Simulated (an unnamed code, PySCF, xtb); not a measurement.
Bonds broken one at a time in the series B Cl-CH3. Gas-phase values, no solvent. Strings in code marks are SMILES.

Quantity: homolytic bond dissociation enthalpy at 298 K (no spin–orbit term), in kJ/mol. Thermal and zero-point terms are GFN2-xTB rigid-rotor harmonic values (xtb).

Level 1: frozen-core MP2/cc-pVTZ // ωB97X-D3(BJ)/def2-TZVP (unnamed code)
Level 2: PBE/6-31G* // ωB97X-D3(BJ)/def2-TZVP (PySCF)
Level 3: HF/3-21G // ωB97X-D3(BJ)/def2-TZVP (PySCF)
Level 4: HF/STO-3G // ωB97X-D3(BJ)/def2-TZVP (PySCF)

```csv
species,level 1,level 2,level 3,level 4
"Cl–B bond of `ClB(Cl)Cl`, giving `Cl[B]Cl` and `[Cl]`",510.0,497.7,312.1,401.9
"C–B bond of `CB(C)Cl`, giving `C[B]Cl` and `[CH3]`",444.0,435.5,343.2,440.6
"C–B bond of `CB(Cl)Cl`, giving `Cl[B]Cl` and `[CH3]`",449.4,440.5,358.6,437.2
"B–Cl bond of `CB(Cl)Cl`, giving `C[B]Cl` and `[Cl]`",521.8,511.4,328.9,429.6
```
